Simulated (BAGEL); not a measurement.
# C2Cl2O2 (SMILES O=C(Cl)C(=O)Cl): B3LYP/6-31G(d) (density fitting with qzvpp-jkfit, spherical functions)

What is the energy change on altering one bond length of C2Cl2O2 at B3LYP/6-31G* (density fitting with qzvpp-jkfit, spherical functions)? 

The results are computed with BAGEL 1.2.2.

1 further run of the same task is left out (it didn't finish).

### Step 1. The molecule

C2Cl2O2 has 6 atoms, charge 0, and is taken as a singlet. As SMILES, `O=C(Cl)C(=O)Cl`. The shape is that of a GFN2-xTB optimisation. This is one conformer, not always the lowest.

Bond lengths: O1–C2 1.184 Å, C2–Cl3 1.732 Å, C2–C4 1.532 Å, C4–O5 1.185 Å, C4–Cl6 1.732 Å. Angles: O1–C2–Cl3 123.6°, O1–C2–C4 125.9°, Cl3–C2–C4 110.5°, C2–C4–O5 125.9°, C2–C4–Cl6 110.5°, O5–C4–Cl6 123.6°.

### Step 2. A single-point energy at B3LYP/6-31G(d) (density fitting with qzvpp-jkfit, spherical functions)

Input file dft.json:

```json
{ "bagel": [

{
  "title": "molecule",
  "basis": "6-31gs.json",
  "df_basis": "qzvpp-jkfit",
  "angstrom": "true",
  "geometry": [
    { "atom": "O", "xyz": [      -0.670180,       0.059580,      -1.613040 ] },
    { "atom": "C", "xyz": [      -0.362030,      -0.380690,      -0.557540 ] },
    { "atom": "Cl", "xyz": [      -0.684020,      -2.010680,      -0.068200 ] },
    { "atom": "C", "xyz": [       0.363500,       0.380170,       0.556770 ] },
    { "atom": "O", "xyz": [       0.683120,      -0.063730,       1.607450 ] },
    { "atom": "Cl", "xyz": [       0.669620,       2.015350,       0.074560 ] }
  ]
},

{
  "title": "ks",
  "xc_func": "b3lyp"
},

{
  "title": "print",
  "file": "orbitals.molden",
  "orbitals": "true"
}

]}
```

The basis set 6-31G* is read from a file made from the Basis Set Exchange's data (not shown).

Command:

```sh
$ BAGEL_NUM_THREADS=1 BAGEL dft.json > dft.out
```

Standard output:

```text
* using 1 threads per process

  ===============================================================
  ===============================================================

  *** Geometry ***

  { "atom" : "O", "xyz" : [     -1.266457,      0.112590,     -3.048204 ] },
  { "atom" : "C", "xyz" : [     -0.684138,     -0.719400,     -1.053598 ] },
  { "atom" : "Cl", "xyz" : [     -1.292610,     -3.799635,     -0.128879 ] },
  { "atom" : "C", "xyz" : [      0.686915,      0.718417,      1.052143 ] },
  { "atom" : "O", "xyz" : [      1.290910,     -0.120432,      3.037640 ] },
  { "atom" : "Cl", "xyz" : [      1.265398,      3.808460,      0.140898 ] },

  Number of auxiliary basis functions:      560

  Since a DF basis is specified, we compute 2- and 3-index integrals:
    o Being stored without compression. Storage requirement is 0.038 GB

  Number of basis functions:       92
  Number of electrons      :       62

    * METHOD: MOLECULE                             0.29

  *** Kohn-Sham DFT ***

    * Removing 12069 points whose weight is below 1.00e-10
    * Grid points: 77367

  === Nuclear Repulsion ===
   329.6781059071

       - DIIS with orbital gradients will be used.

  === KS iteration (b3lyp / 6-31gs.json) ===
      0      -1111.20519693          0.13130017           0.34
      1      -1102.20881606          0.16997616           0.32
      2      -1104.06715450          0.17614403           0.32
      3      -1146.02154590          0.03743395           0.32
      4      -1145.23178641          0.03947201           0.32
      5      -1146.92654861          0.01153989           0.32
      6      -1146.99781708          0.00664203           0.32
      7      -1147.00660085          0.00497185           0.32
      8      -1147.01883207          0.00214195           0.32
      9      -1147.02135573          0.00037052           0.31
     10      -1147.02142116          0.00012694           0.32
     11      -1147.02143273          0.00004770           0.32
     12      -1147.02143340          0.00003315           0.32
     13      -1147.02143425          0.00001110           0.32
     14      -1147.02143434          0.00000218           0.32
     15      -1147.02143434          0.00000143           0.32
     16      -1147.02143434          0.00000043           0.32
     17      -1147.02143434          0.00000012           0.32
     18      -1147.02143434          0.00000006           0.31
     19      -1147.02143434          0.00000001           0.31
     20      -1147.02143434          0.00000001           0.31
     21      -1147.02143434          0.00000000           0.32
    * SCF iteration converged.

    * Permanent dipole moment:
           (    0.003722,    -0.001129,    -0.001381) a.u.

    * METHOD: KS                                   7.32

    * METHOD: PRINT                                0.01

  ===============================================================
```

It took 7.8 s on 1 thread of Arm Neoverse V2, shared host; peak memory 0.39 GiB.

### Step 3. The distorted shape

Input file input.json:

```json
{ "bagel": [

{
  "title": "molecule",
  "basis": "6-31gs.json",
  "df_basis": "qzvpp-jkfit",
  "angstrom": true,
  "geometry": [
    { "atom": "O", "xyz": [      -0.718118,       0.126158,      -1.770624 ] },
    { "atom": "C", "xyz": [      -0.409968,      -0.314112,      -0.715124 ] },
    { "atom": "Cl", "xyz": [      -0.731958,      -1.944102,      -0.225784 ] },
    { "atom": "C", "xyz": [       0.315562,       0.446748,       0.399186 ] },
    { "atom": "O", "xyz": [       0.683120,      -0.063730,       1.607450 ] },
    { "atom": "Cl", "xyz": [       0.621682,       2.081928,      -0.083024 ] }
  ]
},

{
  "title": "ks",
  "xc_func": "b3lyp"
},

{
  "title": "print",
  "file": "orbitals.molden",
  "orbitals": true
}

]}
```

The basis set 6-31G* is read from a file made from the Basis Set Exchange's data (not shown).

Command:

```sh
$ BAGEL_NUM_THREADS=1 BAGEL input.json > input.out
```

Standard output:

```text
* using 1 threads per process

  ===============================================================
  ===============================================================

  *** Geometry ***

  { "atom" : "O", "xyz" : [     -1.357046,      0.238404,     -3.345994 ] },
  { "atom" : "C", "xyz" : [     -0.774727,     -0.593586,     -1.351389 ] },
  { "atom" : "Cl", "xyz" : [     -1.383200,     -3.673820,     -0.426670 ] },
  { "atom" : "C", "xyz" : [      0.596326,      0.844231,      0.754352 ] },
  { "atom" : "O", "xyz" : [      1.290910,     -0.120432,      3.037640 ] },
  { "atom" : "Cl", "xyz" : [      1.174809,      3.934274,     -0.156893 ] },

  Number of auxiliary basis functions:      560

  Since a DF basis is specified, we compute 2- and 3-index integrals:
    o Being stored without compression. Storage requirement is 0.038 GB

  Number of basis functions:       92
  Number of electrons      :       62

    * METHOD: MOLECULE                             0.29

  *** Kohn-Sham DFT ***

    * Removing 11837 points whose weight is below 1.00e-10
    * Grid points: 77599

  === Nuclear Repulsion ===
   323.6860273413

       - DIIS with orbital gradients will be used.

  === KS iteration (b3lyp / 6-31gs.json) ===
      0      -1111.77102110          0.13278484           0.33
      1      -1098.12141438          0.16980657           0.31
      2      -1072.92463536          0.20654457           0.31
      3      -1083.79736044          0.17551761           0.32
      4      -1129.72201123          0.11586414           0.31
      5      -1142.02541856          0.07770607           0.31
      6      -1139.19647215          0.08263545           0.31
      7      -1144.26705818          0.05395484           0.31
      8      -1146.62134809          0.02147150           0.31
      9      -1146.78592095          0.01869624           0.31
     10      -1146.96746366          0.00530480           0.31
     11      -1146.97632905          0.00330487           0.31
     12      -1146.98747442          0.00023720           0.31
     13      -1146.98745516          0.00031930           0.31
     14      -1146.98752204          0.00006169           0.31
     15      -1146.98752470          0.00003057           0.32
     16      -1146.98752498          0.00002587           0.33
     17      -1146.98752523          0.00001158           0.32
     18      -1146.98752535          0.00000287           0.32
     19      -1146.98752535          0.00000067           0.32
     20      -1146.98752535          0.00000023           0.32
     21      -1146.98752535          0.00000017           0.32
     22      -1146.98752535          0.00000004           0.32
     23      -1146.98752535          0.00000003           0.32
     24      -1146.98752535          0.00000003           0.32
     25      -1146.98752535          0.00000000           0.32
    * SCF iteration converged.

    * Permanent dipole moment:
           (    0.040179,    -0.178217,     0.209165) a.u.

    * METHOD: KS                                   8.59

    * METHOD: PRINT                                0.01

  ===============================================================
```

Run time: 9.3 s. Hardware: 1 thread of Arm Neoverse V2, shared host; peak memory 0.39 GiB.

### Step 4. Summary of results

At B3LYP/6-31G* (density fitting with qzvpp-jkfit, spherical functions):

| quantity | value |
| --- | --- |
| first shape: total energy | -1147.02143 Eh |
| first shape: dipole moment | 0.01 D |
| first shape: HOMO energy | -8.49 eV |
| first shape: LUMO energy | -3.59 eV |
| first shape: HOMO–LUMO gap | 4.90 eV |
| distorted shape: total energy | -1146.98753 Eh |
| distorted shape: dipole moment | 0.71 D |
| distorted shape: HOMO energy | -8.45 eV |
| distorted shape: LUMO energy | -4.19 eV |
| distorted shape: HOMO–LUMO gap | 4.26 eV |
| energy change with the C4–O5 bond stretched from 1.185 to 1.362 Å | 0.923 eV |

**Reading.** With the C4–O5 bond stretched from 1.185 to 1.362 Å the energy rises by 0.92 eV (89.0 kJ/mol). The first shape isn't relaxed at this level, so the change isn't measured from a minimum.
